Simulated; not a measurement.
Relaxed structures of C3H5O (charge +1), singlet (PBE0-D4/def2-TZVP; forces vanish, vibrations not checked; lower isomers may exist, and structures with a doubtful reference or unclear bonds are left out; Å). Program: an electronic-structure code. Basis: def2-TZVPP. Cores are frozen in the correlated methods.

Q: Rank them by CCSD(T) energy, lowest first, and give each one's height above the lowest. Links in brackets join atoms within 1.22 times the sum of their covalent radii (1.1 for two metals). (Judge from chemistry; the value comes from the calculation.)
A.
C₃H₅O ([OH2][C]1[CH][CH2]1), total charge +1
```
9
angstrom
C -0.0750 -0.8014 0.9592
C -0.0385 0.1282 -0.1506
C 0.5347 -0.9515 -0.4863
O -0.5111 1.3962 -0.6279
H -0.4980 2.1078 0.0428
H -0.1192 1.6770 -1.4795
H 1.0269 -1.6417 -1.1486
H -0.9855 -1.3534 1.1807
H 0.6129 -0.6744 1.7912
```
B.
C₃H₅O ([CH2][C][CH][OH2]), total charge +1
```
9
angstrom
C -0.2067 1.6530 -0.7534
C 0.0930 0.4260 -0.4558
C 0.4359 -0.7913 -0.2144
O 0.0908 -1.3779 1.1174
H 0.4652 2.4690 -0.5005
H -1.1343 1.8933 -1.2661
H 1.0043 -1.5165 -0.7753
H -0.6061 -2.0598 1.0733
H -0.1421 -0.6959 1.7747
```
C.
C₃H₅O ([CH2][CH][O][CH2]), total charge +1
```
9
angstrom
C -0.0465 1.4873 -0.8654
C -0.1928 0.2177 -0.5473
C 0.1638 -1.3160 1.1779
O 0.2388 -0.1576 0.7399
H 0.3824 2.2039 -0.1749
H -0.3629 1.8267 -1.8438
H -0.6018 -0.5937 -1.1369
H -0.2516 -2.1230 0.5707
H 0.5331 -1.4716 2.1894
```

A: By the calculation: C (0.0 kJ/mol), B (59.4 kJ/mol), A (183.7 kJ/mol). Heights count from the lowest.

T1 diagnostic: at most 0.019.

For scale, one of the runs: CCSD(T)/def2-TZVPP, 194 basis functions, launched by `dft run in.yaml --threads 2 --pin off --events-out ev --progress --plain --max-ram 4352MiB`. Hardware: 2 CPU threads of an Arm Neoverse V2, shared host. Wall time 44 s; peak host memory 2.3 GiB.
